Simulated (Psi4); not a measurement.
# B3LYP/def2-TZVP (sweep point 6) run of CH3NO (formaldoxime)

Aim: the vertical ionisation energy of CH3NO (formaldoxime) at B3LYP/def2-TZVP (sweep point 6), from 2 runs. Input form: a Python script.

The calculation is run with Psi4 1.11.

4 further runs of the same task are left out: 4 set aside as unsound or not needed.

## 1. The molecule

CH3NO: 6 atoms, total charge 0, spin state singlet. SMILES: `C=NO`. The coordinates come from a GFN2-xTB relaxation. This is one conformer, not always the lowest.

Bond lengths: C1–N2 1.256 Å, N2–O3 1.388 Å, C1–H4 1.076 Å, C1–H5 1.086 Å, O3–H6 0.968 Å. Angles: C1–N2–O3 116.0°, N2–C1–H4 116.5°, N2–C1–H5 124.3°, N2–O3–H6 104.7°, H4–C1–H5 119.2°.

## 2. A single-point energy at B3LYP/def2-TZVP (sweep point 6)

The input, ch3no.py:

```python
import psi4

psi4.set_memory(1600000000)
psi4.set_num_threads(1)
psi4.set_output_file('psi4.out', False)

molecule = psi4.geometry("""
0 1
C     -1.22259611     0.54254037    -1.01688052
N     -0.09348475    -1.04581223     0.33801531
O      2.11666333    -0.21830116     1.48196102
H     -2.93882648    -0.08220309    -1.90943597
H     -0.57596963     2.46635715    -1.32707907
H      2.71419474    -1.66258104     2.43340033
units bohr
symmetry c1
""")

psi4.set_options({
    'puream': True,
    'scf_type': 'pk',
    'dft_radial_points': 99,
    'dft_spherical_points': 590,
})

E = psi4.energy('b3lyp/def2-TZVP', molecule=molecule)
print(f'total energy {E:.8f} hartree = {E * 27.211386:.5f} eV')
```

Run with:

```sh
$ python ch3no.py
```

psi4.out:

```text
[...]
  Running in c1 symmetry.
[...]
  Nuclear repulsion =   70.874148074418073
[...]
  Multiplicity = 1
[...]
  Nalpha       = 12
  Nbeta        = 12
[...]
    Number of basis functions: 111
[...]
   @RKS iter   1:  -169.68851605868605   -3.32841e-01   6.03357e-03 ADIIS/DIIS
[...]
   @RKS iter   8:  -169.88796174668352   -9.46596e-08   7.05583e-07 DIIS
[...]
    Orbital Energies [Eh]
    ---------------------
    Doubly Occupied:
       1A    -19.177350     2A    -14.377520     3A    -10.206934
       4A     -1.095696     5A     -0.875058     6A     -0.622215
       7A     -0.540523     8A     -0.478037     9A     -0.431941
      10A     -0.424252    11A     -0.283570    12A     -0.281614
[...]
  @RKS Final Energy:  -169.88796174668352
   => Energetics <=
    Nuclear Repulsion Energy =             70.8741480744180734
    One-Electron Energy =                -371.1453358895820429
    Two-Electron Energy =                 148.1790067143266185
    DFT Exchange-Correlation Energy =     -17.7957806458461825
    Empirical Dispersion Energy =           0.0000000000000000
    VV10 Nonlocal Energy =                  0.0000000000000000
    Total Energy =                       -169.8879617466835157
[...]
 Multipole Moments:
 ------------------------------------------------------------------------------------
     Multipole            Electronic (a.u.)      Nuclear  (a.u.)        Total (a.u.)
 ------------------------------------------------------------------------------------
 L = 1.  Multiply by 2.5417464519 to convert [e a0] to [Debye]
 Dipole X            :          0.9100381           -0.9562612           -0.0462231
 Dipole Y            :         -0.6830452            0.7195309            0.0364858
 Dipole Z            :          0.8622457           -0.9054154           -0.0431697
 Magnitude           :                                                    0.0730165
[...]
```

On the terminal:

```text
total energy -169.88796175 hartree = -4622.88690 eV
```

Run time: 18 s. Hardware: 1 thread of Intel Xeon Platinum 8375C at 2.90GHz (Ice Lake), shared host; peak memory 0.62 GiB.

## 3. The doublet cation

The input, calc.py:

```python
import psi4

psi4.set_memory(1600000000)
psi4.set_num_threads(1)
psi4.set_output_file('ch3no.out', False)

geom = psi4.geometry("""
1 2
C     -1.22259611     0.54254037    -1.01688052
N     -0.09348475    -1.04581223     0.33801531
O      2.11666333    -0.21830116     1.48196102
H     -2.93882648    -0.08220309    -1.90943597
H     -0.57596963     2.46635715    -1.32707907
H      2.71419474    -1.66258104     2.43340033
units bohr
symmetry c1
""")

psi4.set_options({
    'basis': 'def2-TZVP',
    'reference': 'uks',
    'puream': True,
    'scf_type': 'pk',
    'dft_radial_points': 99,
    'dft_spherical_points': 590,
    'maxiter': 150,
})

e, wfn = psi4.energy('b3lyp', return_wfn=True)
print(f'total energy {e:.8f} hartree = {e * 27.211386:.5f} eV')
for k, v in sorted(psi4.core.scalar_variables().items()):
    print(f'{k:45s} {v:18.10f}')
```

Run with:

```sh
$ python calc.py
```

ch3no.out:

```text
[...]
  Running in c1 symmetry.
[...]
  Nuclear repulsion =   70.874148074418073
[...]
  Multiplicity = 2
[...]
  Nalpha       = 12
  Nbeta        = 11
[...]
    Number of basis functions: 111
[...]
   @UKS iter   1:  -169.38465375939276   -2.89785e-02   4.73858e-03 ADIIS/DIIS
[...]
   @UKS iter  10:  -169.49876575331700   -8.19924e-07   8.74775e-07 DIIS
[...]
   @S^2 Observed:                7.611307476E-01
[...]
    Orbital Energies [Eh]
    ---------------------
    Alpha Occupied:
       1A    -19.501315     2A    -14.759218     3A    -10.520649
       4A     -1.417229     5A     -1.202701     6A     -0.925356
       7A     -0.861634     8A     -0.803015     9A     -0.740457
      10A     -0.726090    11A     -0.648726    12A     -0.586115
    Alpha Virtual:
      13A     -0.314863    14A     -0.216224    15A     -0.166769
      16A     -0.128523    17A     -0.093082    18A     -0.056439
      19A     -0.008701    20A      0.004727    21A      0.055821
      22A      0.085414    23A      0.151208    24A      0.151615
      25A      0.191001    26A      0.200867    27A      0.211126
[...]
  @UKS Final Energy:  -169.49876575331700
   => Energetics <=
    Nuclear Repulsion Energy =             70.8741480744180734
    One-Electron Energy =                -363.6236198260618266
    Two-Electron Energy =                 140.7540604537825288
    DFT Exchange-Correlation Energy =     -17.5033544554558027
    Empirical Dispersion Energy =           0.0000000000000000
    VV10 Nonlocal Energy =                  0.0000000000000000
    Total Energy =                       -169.4987657533170022
[...]
 Multipole Moments:
 ------------------------------------------------------------------------------------
     Multipole            Electronic (a.u.)      Nuclear  (a.u.)        Total (a.u.)
 ------------------------------------------------------------------------------------
 L = 1.  Multiply by 2.5417464519 to convert [e a0] to [Debye]
 Dipole X            :          0.5265718           -0.9562612           -0.4296894
 Dipole Y            :         -0.7863249            0.7195309           -0.0667939
 Dipole Z            :          0.6483782           -0.9054154           -0.2570372
 Magnitude           :                                                    0.5051361
[...]
```

The script printed:

```text
total energy -169.49876575 hartree = -4612.29634 eV
CURRENT ENERGY                                   -169.4987657533
CURRENT REFERENCE ENERGY                         -169.4987657533
DD SOLVATION ENERGY                                 0.0000000000
DFT FUNCTIONAL TOTAL ENERGY                      -169.4987657533
DFT TOTAL ENERGY                                 -169.4987657533
DFT VV10 ENERGY                                     0.0000000000
DFT XC ENERGY                                     -17.5033544555
GRID ELECTRONS ALPHA                               11.9999999905
GRID ELECTRONS BETA                                10.9999999811
GRID ELECTRONS TOTAL                               22.9999999716
NUCLEAR REPULSION ENERGY                           70.8741480744
ONE-ELECTRON ENERGY                              -363.6236198261
PCM POLARIZATION ENERGY                             0.0000000000
PE ENERGY                                           0.0000000000
SCF ITERATION ENERGY                             -169.4987657533
SCF ITERATIONS                                     10.0000000000
SCF TOTAL ENERGY                                 -169.4987657533
TWO-ELECTRON ENERGY                               140.7540604538
XC GRID RADIAL POINTS                              99.0000000000
XC GRID SPHERICAL POINTS                          590.0000000000
XC GRID TOTAL POINTS                           336173.0000000000
```

Wall time 29 s (1 thread of Intel Xeon Platinum 8375C at 2.90GHz (Ice Lake), shared host); peak memory 0.62 GiB.

## 4. Results

Level: B3LYP/def2-TZVP (sweep point 6).

| quantity | value |
| --- | --- |
| singlet CH3NO: total energy | -169.88796 Eh |
| singlet CH3NO: dipole moment | 0.19 D |
| singlet CH3NO: HOMO energy | -7.66 eV |
| singlet CH3NO: LUMO energy | -0.47 eV |
| singlet CH3NO: HOMO–LUMO gap | 7.19 eV |
| doublet cation: total energy | -169.49877 Eh |
| doublet cation: HOMO energy (highest over α and β) | -15.70 eV |
| doublet cation: LUMO energy (lowest over α and β) | -13.46 eV |
| doublet cation: ⟨S²⟩ | 0.761 |
| vertical ionisation energy (to the doublet cation) | 10.591 eV |

In words: The vertical ionisation energy comes to 10.59 eV (244 kcal/mol). −ε(HOMO) before ionisation, 7.66 eV, is 2.93 eV below this ionisation energy.
